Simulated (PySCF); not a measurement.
**C5H12S (neopentyl mercaptan) at 4 levels**

Wanted: a comparison of 4 runs (B2PLYP/6-31G*, BHLYP/6-31G*, M06-L/6-31G*, r2SCAN/6-31G*) of C5H12S (neopentyl mercaptan). 

Program for the calculation: PySCF 2.14.0.

1 further run of the same task is left out (set aside as unsound or not needed).

## 1. Starting point

C5H12S: 18 atoms, total charge 0, spin state singlet. As SMILES, `CC(C)(C)CS`. Geometry: relaxed at GFN2-xTB. This is one conformer, not always the lowest.

Some bond lengths: C1–C2 1.530 Å, C2–C3 1.532 Å, C2–C4 1.528 Å, C2–C5 1.533 Å, C5–S6 1.826 Å, C1–H7 1.087 Å, C1–H8 1.088 Å, C1–H9 1.089 Å, C3–H10 1.088 Å, C3–H11 1.087 Å, C3–H12 1.088 Å, C4–H13 1.088 Å, C4–H14 1.087 Å, C4–H15 1.087 Å, C5–H16 1.090 Å, C5–H17 1.090 Å. Some angles: C1–C2–C3 109.3°, C1–C2–C4 109.8°, C1–C2–C5 110.7°, C3–C2–C4 109.7°, C3–C2–C5 107.4°, C4–C2–C5 109.9°, C2–C5–S6 115.3°, C2–C1–H7 110.1°, C2–C1–H8 110.8°, C2–C1–H9 110.8°.

## 2. The energy at B2PLYP/6-31G(d) (spherical functions) (run 1)

The input, job.py:

```python
from pyscf import gto, dft, mp

molecule = gto.M(
    atom='''
C       -0.645590      -1.304610      -0.257370
C        0.189590      -0.041280      -0.042770
C        1.554380      -0.429680       0.535380
C        0.381610       0.685480      -1.373510
C       -0.487420       0.891950       0.968280
S       -2.143560       1.493740       0.487780
H       -0.109120      -2.002380      -0.895860
H       -1.590570      -1.066480      -0.740710
H       -0.850300      -1.798520       0.691160
H        2.162340       0.453930       0.716540
H        2.085710      -1.073750      -0.161160
H        1.436930      -0.964740       1.475420
H        1.026020       1.552630      -1.246440
H        0.835770       0.022490      -2.105540
H       -0.575580       1.024940      -1.762300
H       -0.586720       0.410010       1.941170
H        0.100610       1.802090       1.087800
H       -2.784090       0.344180       0.682110
''',
    max_memory=1860,
    basis='6-31g*',
    verbose=3,
)

mf = dft.RKS(molecule, xc='0.53*HF + 0.47*B88, 0.73*LYP')
mf.conv_tol = 1e-10
mf.grids.level = 5
mf.kernel()
if not mf.converged:
    mf = mf.newton().run(mf.mo_coeff, mf.mo_occ)

pt = mp.MP2(mf, frozen=10).run()
energy = mf.e_tot + 0.27 * pt.e_corr
print('PT2 part  %.8f' % (0.27 * pt.e_corr))
print('Final energy', energy)
```

The run is started by

```bash
OMP_NUM_THREADS=1 python job.py
```

Log:

```text
converged SCF energy = -595.255706358911
E(RMP2) = -596.208908753095  E_corr = -0.953202394184399
E(SCS-RMP2) = -596.201506888064  E_corr = -0.945800529152699
PT2 part  -0.25736465
Final energy -595.5130710053409
```

Run time: 87 s. Hardware: 1 thread of Intel Xeon at 2.50GHz (Skylake/Cascade Lake), shared host; peak memory 0.63 GiB.

## 3. The energy at BHLYP/6-31G(d) (spherical functions) (run 2)

The input, run.py:

```python
from pyscf import gto, dft

system = gto.M(
    atom='''
C     -1.219988    -2.465356    -0.486359
C      0.358273    -0.078008    -0.080824
C      2.937352    -0.811978     1.011722
C      0.721138     1.295369    -2.595558
C     -0.921090     1.685541     1.829784
S     -4.050741     2.822760     0.921771
H     -0.206207    -3.783950    -1.692930
H     -3.005742    -2.015355    -1.399739
H     -1.606834    -3.398710     1.306103
H      4.086230     0.857803     1.354064
H      3.941421    -2.029093    -0.304548
H      2.715404    -1.823094     2.788140
H      1.938897     2.934045    -2.355430
H      1.579376     0.042500    -3.978894
H     -1.087689     1.936856    -3.330264
H     -1.108740     0.774807     3.668280
H      0.190125     3.405457     2.055644
H     -5.261168     0.650406     1.289001
''',
    basis='6-31g*',
    verbose=3,
    max_memory=1860,
    unit='bohr',
)

ks = dft.RKS(system)
ks.xc = 'bhandhlyp'
ks.grids.level = 5
ks.conv_tol = 1e-10
ks.kernel()
if not ks.converged:
    ks = ks.newton().run(ks.mo_coeff, ks.mo_occ)

etot = ks.e_tot
print(f'total energy: {etot:.8f} hartree')
```

The run is started by

```bash
OMP_NUM_THREADS=1 python run.py
```

Log:

```text
converged SCF energy = -595.793485556879
total energy: -595.79348556 hartree
```

It took 91 s on 1 thread of Intel Xeon at 2.50GHz (Skylake/Cascade Lake), shared host; peak memory 0.63 GiB.

Run 3 isn't shown in full; the table further down has it.

## 4. A single-point energy at r2SCAN/6-31G(d) (spherical functions) (run 4)

The input, input.py:

```python
from pyscf import gto, dft

system = gto.M(
    atom='''
C     -0.645590    -1.304610    -0.257370
C      0.189590    -0.041280    -0.042770
C      1.554380    -0.429680     0.535380
C      0.381610     0.685480    -1.373510
C     -0.487420     0.891950     0.968280
S     -2.143560     1.493740     0.487780
H     -0.109120    -2.002380    -0.895860
H     -1.590570    -1.066480    -0.740710
H     -0.850300    -1.798520     0.691160
H      2.162340     0.453930     0.716540
H      2.085710    -1.073750    -0.161160
H      1.436930    -0.964740     1.475420
H      1.026020     1.552630    -1.246440
H      0.835770     0.022490    -2.105540
H     -0.575580     1.024940    -1.762300
H     -0.586720     0.410010     1.941170
H      0.100610     1.802090     1.087800
H     -2.784090     0.344180     0.682110
''',
    basis='6-31g*',
    verbose=3,
    max_memory=1860,
)

mf = dft.RKS(system)
mf.xc = 'r2scan'
mf.grids.level = 5
mf.conv_tol = 1e-10
mf.kernel()
if not mf.converged:
    mf = mf.newton().run(mf.mo_coeff, mf.mo_occ)

etot = mf.e_tot
print('E(%s) = %.9f' % ('R2SCAN', etot))
```

The run is started by

```bash
OMP_NUM_THREADS=1 python input.py
```

Log:

```text
converged SCF energy = -595.766542556284
E(R2SCAN) = -595.766542556
```

It took 2 min on 1 thread of Intel Xeon at 2.50GHz (Skylake/Cascade Lake), shared host; peak memory 0.68 GiB.

## 5. The series

| run | level | frozen core orbitals | energy (Eh) | dipole moment (D) | HOMO energy (eV) | LUMO energy (eV) | wall time |
| --- | --- | --- | --- | --- | --- | --- | --- |
| 1 | B2PLYP/6-31G* (spherical functions) | 10 | -595.513071 | 1.80 | -7.66 | 2.52 | 87 s |
| 2 | BHLYP/6-31G* (spherical functions) | – | -595.793486 | 1.79 | -7.73 | 2.19 | 91 s |
| 3 | M06-L/6-31G* (spherical functions) | – | -595.889710 | 1.78 | -5.66 | 0.42 | 2.3 min |
| 4 | r2SCAN/6-31G* (spherical functions) | – | -595.766543 | 1.88 | -5.62 | 0.40 | 2 min |

## 6. Outcome

| quantity | value |
| --- | --- |
| run 4: total energy | -595.76654 Eh |
| run 4: dipole moment | 1.88 D |
| run 4: HOMO energy | -5.62 eV |
| run 4: LUMO energy | 0.40 eV |
| run 4: HOMO–LUMO gap | 6.02 eV |

The dipole moment (its size) runs from 1.78 D (M06-L/6-31G*) to 1.88 D (r2SCAN/6-31G*). The HOMO–LUMO gap runs from 6.02 eV (r2SCAN/6-31G*) to 10.18 eV (B2PLYP/6-31G*). A double hybrid's value is that of its SCF part. Totals of different functionals can't be ranked against each other. All runs together took 7.3 min, the longest 2.3 min.
